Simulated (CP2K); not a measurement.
# NaCl (SMILES [Na][Cl]): HF/3-21G

Aim: the vertical electron affinity of NaCl at HF/3-21G, from 2 runs. 

The results are computed with CP2K 2026.2.

7 further runs of the same task are left out: 5 that didn't finish, 2 set aside as unsound or not needed.

### 1 The structure to begin with

NaCl: 2 atoms, total charge 0, spin state singlet. SMILES: `[Na][Cl]`. Geometry: relaxed at PBE0-D4/def2-TZVP.

Bond lengths: Na1–Cl2 2.358 Å.

### 2 The energy at HF/3-21G

Contents of qs.inp:

```
&GLOBAL
 PROJECT qs
 RUN_TYPE ENERGY
 PRINT_LEVEL MEDIUM
&END GLOBAL

&FORCE_EVAL
 METHOD Quickstep
 &DFT
  BASIS_SET_FILE_NAME ./3_21g.basis
  POTENTIAL_FILE_NAME POTENTIAL
  &QS
   METHOD GAPW
   EPS_DEFAULT 1.0E-10
  &END QS
  &MGRID
   CUTOFF 280
   REL_CUTOFF 50
   NGRIDS 4
  &END MGRID
  &POISSON
   PERIODIC NONE
   POISSON_SOLVER WAVELET
  &END POISSON
  &SCF
   SCF_GUESS ATOMIC
   EPS_SCF 1.0E-07
   MAX_SCF 80
   ADDED_MOS 5
   &DIAGONALIZATION
    ALGORITHM STANDARD
   &END DIAGONALIZATION
   &MIXING
    METHOD DIRECT_P_MIXING
    ALPHA 0.4
   &END MIXING
  &END SCF
  &XC
   &XC_FUNCTIONAL NONE
   &END XC_FUNCTIONAL
   &HF
    FRACTION 1
    &SCREENING
     EPS_SCHWARZ 1.0E-10
    &END SCREENING
    &MEMORY
     MAX_MEMORY 1050
    &END MEMORY
   &END HF
  &END XC
  &PRINT
   &MOMENTS
    PERIODIC F
    REFERENCE COM
    MAX_MOMENT 1
   &END MOMENTS
   &MO ON
    ENERGIES T
    OCCUPATION_NUMBERS T
    NDIGITS 6
    &EACH
     QS_SCF 0
    &END EACH
    ADD_LAST NUMERIC
   &END MO
   &LOWDIN ON
   &END LOWDIN
   &HIRSHFELD OFF
   &END HIRSHFELD
  &END PRINT
 &END DFT
 &SUBSYS
  &CELL
   ABC 14.4 14.4 14.4
   PERIODIC NONE
  &END CELL
  &COORD
   Na     6.195650     7.534150     6.681000
   Cl     8.204350     6.865850     7.719000
  &END COORD
  &KIND Na
   BASIS_SET 3-21G
   POTENTIAL ALL
   LEBEDEV_GRID 194
   RADIAL_GRID 100
  &END KIND
  &KIND Cl
   BASIS_SET 3-21G
   POTENTIAL ALL
   LEBEDEV_GRID 194
   RADIAL_GRID 100
  &END KIND
 &END SUBSYS
&END FORCE_EVAL
```

Command:

```bash
$ OMP_NUM_THREADS=1 cp2k.psmp -i qs.inp -o qs.out
```

The program printed:

```text
CP2K| version string:                                       CP2K version 2026.2
[...]
 GLOBAL| Method name                                                        CP2K
[...]
 GLOBAL| Run type                                                         ENERGY
[...]
 DFT| Spin restricted Kohn-Sham (RKS) calculation                            RKS
 DFT| Multiplicity                                                             1
[...]
 DFT| Charge                                                                   0
[...]
 QS| Method:                                                                GAPW
[...]
 QS| Density cutoff [a.u.]:                                                140.0
[...]
 QS| Relative density cutoff [a.u.]:                                        25.0
[...]
                             - Atoms:                                          2
[...]
                             - Spherical basis functions:                     26
[...]
 Number of electrons:                                                         28
[...]
     1 P_Mix/Diag. 0.40E+00    2.0     0.27334893      -618.0136838290 -6.18E+02
[...]
    14 DIIS/Diag.  0.46E-07    1.3     0.00000004      -618.2426640949 -2.27E-13
  *** SCF run converged in    14 steps ***
[...]
  Overlap energy of the core charge distribution:               0.00000000000000
  Self energy of the core charge distribution:               -337.41734791938950
  Core Hamiltonian energy:                                   -289.35091632748282
  Hartree energy:                                              48.23004410350678
  Exchange-correlation energy:                                  0.00000000000000
  Hartree-Fock Exchange energy:                               -41.64248741317873
[...]
                     Mulliken Population Analysis
 #  Atom  Element  Kind  Atomic population                           Net charge
       1     Na       1         10.215258                              0.784742
       2     Cl       2         17.784742                             -0.784742
 # Total charge                             28.000000                 -0.000000
[...]
  Dipole moment [Debye]
    X= -0.8461274E+01 Y=  0.2815093E+01 Z= -0.4372388E+01  Total=      9.9315497
 ENERGY| Total FORCE_EVAL ( QS ) energy [hartree]           -618.242664094910310
[...]
```

It took 20 s on 1 thread of Arm Neoverse V2, shared host; peak memory 1.1 GiB.

### 3 The doublet anion, same level

Contents of molecule.inp:

```
&GLOBAL
    PROJECT molecule
    RUN_TYPE ENERGY
    PRINT_LEVEL MEDIUM
&END GLOBAL

&FORCE_EVAL
    METHOD QS
    &DFT
        BASIS_SET_FILE_NAME ./3_21g.basis
        POTENTIAL_FILE_NAME POTENTIAL
        CHARGE -1
        MULTIPLICITY 2
        UNRESTRICTED_KOHN_SHAM T
        # Quickstep
        &QS
            METHOD GAPW
            EPS_DEFAULT 1.0E-10
        &END QS
        &MGRID
            CUTOFF 280
            REL_CUTOFF 50
            NGRIDS 4
        &END MGRID
        &POISSON
            PERIODIC NONE
            POISSON_SOLVER WAVELET
        &END POISSON
        # SCF settings
        &SCF
            SCF_GUESS ATOMIC
            EPS_SCF 1.0E-06
            MAX_SCF 40
            &OT
                MINIMIZER CG
                PRECONDITIONER FULL_SINGLE_INVERSE
                LINESEARCH 3PNT
            &END OT
            &OUTER_SCF
                EPS_SCF 1.0E-06
                MAX_SCF 10
            &END OUTER_SCF
        &END SCF
        &XC
            &XC_FUNCTIONAL NONE
            &END XC_FUNCTIONAL
            &HF
                FRACTION 1
                &SCREENING
                    EPS_SCHWARZ 1.0E-10
                &END SCREENING
                &MEMORY
                    MAX_MEMORY 1050
                &END MEMORY
            &END HF
        &END XC
        &PRINT
            &MOMENTS
                PERIODIC F
                REFERENCE COM
                MAX_MOMENT 1
            &END MOMENTS
            &MO_CUBES
                NLUMO 1
                NHOMO -1
                WRITE_CUBE F
            &END MO_CUBES
            &LOWDIN ON
            &END LOWDIN
            &HIRSHFELD OFF
            &END HIRSHFELD
            &MO_MOLDEN ON
                NDIGITS 8
                NLUMO 1
            &END MO_MOLDEN
        &END PRINT
    &END DFT
    &SUBSYS
        &CELL
            ABC 14.4 14.4 14.4
            PERIODIC NONE
        &END CELL
        &COORD
            Na    -0.989600     0.304100    -0.517000
            Cl     1.019100    -0.364200     0.521000
        &END COORD
        &TOPOLOGY
            &CENTER_COORDINATES
            &END CENTER_COORDINATES
        &END TOPOLOGY
        &KIND Na
            BASIS_SET 3-21G
            POTENTIAL ALL
            LEBEDEV_GRID 194
            RADIAL_GRID 100
        &END KIND
        &KIND Cl
            BASIS_SET 3-21G
            POTENTIAL ALL
            LEBEDEV_GRID 194
            RADIAL_GRID 100
        &END KIND
    &END SUBSYS
&END FORCE_EVAL
```

Command:

```bash
$ OMP_NUM_THREADS=1 cp2k.psmp -i molecule.inp -o molecule.out
```

The program printed:

```text
CP2K| version string:                                       CP2K version 2026.2
[...]
 GLOBAL| Method name                                                        CP2K
[...]
 GLOBAL| Run type                                                         ENERGY
[...]
 DFT| Spin unrestricted (spin-polarized) Kohn-Sham calculation               UKS
 DFT| Multiplicity                                                             2
[...]
 DFT| Charge                                                                  -1
[...]
 QS| Method:                                                                GAPW
[...]
 QS| Density cutoff [a.u.]:                                                140.0
[...]
 QS| Relative density cutoff [a.u.]:                                        25.0
[...]
                             - Atoms:                                          2
[...]
                             - Spherical basis functions:                     26
[...]
 Number of electrons:                                                         15
[...]
     1 OT CG       0.64E-01    2.5     0.72170001      -593.3810814071 -5.93E+02
[...]
     4 OT CG       0.60E-03    1.7     0.00000097      -618.2631032351 -7.96E-13
  *** SCF run converged in     4 steps ***
[...]
  Overlap energy of the core charge distribution:               0.00000000000000
  Self energy of the core charge distribution:               -337.41734791938950
  Core Hamiltonian energy:                                   -289.24497427891976
  Hartree energy:                                              48.21885380734197
  Exchange-correlation energy:                                  0.00000000000000
  Hartree-Fock Exchange energy:                               -41.76138989343689
[...]
                     Mulliken Population Analysis
 #  Atom  Element  Kind  Atomic population (alpha,beta) Net charge  Spin moment
       1     Na       1         6.078167     5.076731    -0.154898     1.001437
       2     Cl       2         8.921833     8.923269    -0.845102    -0.001437
 # Total charge and spin       15.000000    14.000000    -1.000000     1.000000
[...]
  Dipole moment [Debye]
    X=  0.3005369E+01 Y= -0.9990390E+00 Z=  0.1552453E+01  Total=      3.5270993
[...]
 HOMO - LUMO gap [eV] :   10.247217
 ENERGY| Total FORCE_EVAL ( QS ) energy [hartree]           -618.263103235113931
[...]
```

Run time: 21 min. Hardware: 1 thread of Arm Neoverse V2, shared host; peak memory 1.1 GiB.

### 4 Outcome

At HF/3-21G:

| quantity | value |
| --- | --- |
| singlet NaCl: total energy | -618.24266 Eh |
| singlet NaCl: dipole moment | 9.93 D |
| singlet NaCl: HOMO energy | -9.42 eV |
| singlet NaCl: LUMO energy | -0.51 eV |
| singlet NaCl: HOMO–LUMO gap | 8.90 eV |
| doublet anion: total energy | -618.26310 Eh |
| doublet anion: HOMO energy (highest over α and β) | -0.59 eV |
| doublet anion: LUMO energy (lowest over α and β) | 4.22 eV |
| doublet anion: ⟨S²⟩ | 0.750 |
| vertical electron affinity (to the doublet anion) | 0.556 eV |

At fixed nuclei the extra electron is bound by 0.56 eV (53.7 kJ/mol). The basis has no diffuse functions, so the error can be as large as this value.
